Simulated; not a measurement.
System: rock-salt SrSe. Method: B3LYP (VWN-RPA form) (plane waves, PAW).

Settings: plane-wave cutoff 460 eV, 8×8×8 k mesh, Fermi–Dirac smearing 0.01 eV, scalar-relativistic PAW data made under PBE.

Properties against volume:

| V (Å³/atom) | P (GPa) | direct gap at Γ (eV) | smallest gap on the k mesh (eV) |
|---|---|---|---|
| 29.882 | 3.21 | 4.514 | 3.525 |
| 30.386 | 2.34 | 4.425 | 3.560 |
| 31.185 | 1.09 | 4.291 | 3.611 |
| 31.775 | 0.27 | 4.196 | 3.646 |
| 32.785 | -0.96 | 4.042 | 3.698 |
| 33.584 | -1.80 | 3.927 | 3.734 |

The fundamental gap (3.66 eV at the equilibrium volume, on the SCF mesh) lies elsewhere than Γ–Γ.

Spin–orbit coupling is not included.

The program is a quantum-chemistry and plane-wave code.
